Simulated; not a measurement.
## Group exchange: C4H8O + H3NO → C4H8O2 + NH3

Gas-phase species: C4H8O (ethyl vinyl ether) `C=COCC`, singlet; H3NO (hydroxylamine) `NO`, singlet; C4H8O2 (2-(vinyloxy)ethanol) `C=COCCO`, singlet; NH3 (ammonia) `N`, singlet. The partners trade H for OH: C–H and N–OH bonds give way to C–OH and N–H.

Shapes, held fixed at every level: PBE0-D4/def2-TZVP. Flexible molecules stand in one conformer, not always the lowest. Programs: an electronic-structure code. Electronic energies: no zero-point or thermal term.

```
               level                    kind  ΔE (kJ/mol)  less CCSD(T)/CBS estimate
       HF/def2-TZVPP            Hartree–Fock       -156.9                       -1.6
   PBE-D4/def2-TZVPP                     GGA       -140.6                      +14.7
r2SCAN-D4/def2-TZVPP                meta-GGA       -149.2                       +6.1
 B3LYP-D4/def2-TZVPP           global hybrid       -146.0                       +9.3
  PBE0-D4/def2-TZVPP           global hybrid       -147.4                       +7.9
  wB97M-V/def2-TZVPP  range-separated hybrid       -149.7                       +5.6
     CCSD/def2-TZVPP   coupled cluster or CI       -153.7                       +1.6
CCSD(T)/CBS estimate   coupled cluster or CI       -155.3                        0.0
```

The highest level, CCSD(T)/CBS estimate, gives ΔE = -155.3 kJ/mol; the levels span -156.9 to -140.6. The column of differences is taken from that level and isn't an error. No measured value is set beside it here. The CBS estimate extrapolates MP2 from def2-TZVPP and def2-QZVPP and adds CCSD(T) − MP2 in the triple-zeta set, cores frozen.

Time and hardware: 31 timed runs behind this (inputs of 4 to 14 atoms) took 0.46 s to 3.4 min of wall time each (median 2.5 s), on 2 to 4 threads of AMD EPYC 7R13 or Arm Neoverse V1, plus one NVIDIA H100 GPU for 8 of the runs. The hosts and some GPUs were shared, and the program was a development build.
